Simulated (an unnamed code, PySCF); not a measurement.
Dimer: HCl (SMILES Cl) (first 2 atoms) with HCl (SMILES Cl); geometry from B3LYP-D3(BJ)/def2-TZVP.
(charge 0, multiplicity 1):
```xyz
4

Cl     0.162     0.470     0.070
H     -0.610    -0.446    -0.393
Cl    -0.692    -0.985     3.417
H     -0.272    -0.339     2.384
```

Interaction energies are E(AB) − E(A) − E(B) at the monomers' geometry in the complex; basis-set methods are counterpoise corrected. Rows marked so take none.

Correlated levels freeze the cores. CBS(a, b) extrapolates the correlation energy as X⁻³ and adds the Hartree–Fock energy of set b. Rows in 6-31G* carry no dispersion term and start afresh at each structure (6-31G* with six Cartesian d functions).

Run with the unnamed code with Gaussian orbitals; PySCF for 6-31G* rows, the dispersion terms. Each number belongs to the level named beside it.

Question: Predict the interaction energy from HF/6-31G* (no counterpoise).

Answer: -0.4 kcal/mol
